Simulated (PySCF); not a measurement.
Ligand series Pt(CO)3L. Gas-phase values, no solvent. One relaxed conformer stands for each flexible species; it need not be the lowest. Multiplicities are imposed; where one is given, others were not computed. Strings in code marks are SMILES.

Level of theory: TPSSh-D3(BJ)/def2-TZVP // TPSS-D3(BJ)/def2-SVP (PySCF). All candidates: neutral, multiplicity 1. 

The HOMO is -8.00 eV, the dipole moment is 3.86 D and the HOMO–LUMO gap comes out as 8.08 eV.

**Question.** Identify which member has these values.
A. [Pt(CO)3(CNH)]
B. `c1ccncc1`
C. `[C-]#[N+]C`
D. `C#C`

**Answer.** C, `[C-]#[N+]C`. The others give [Pt(CO)3(CNH)]: -6.48 eV, 4.60 D, 5.26 eV; `c1ccncc1`: -6.61 eV, 2.20 D, 5.30 eV; `C#C`: -7.61 eV, 0.00 D, 7.94 eV
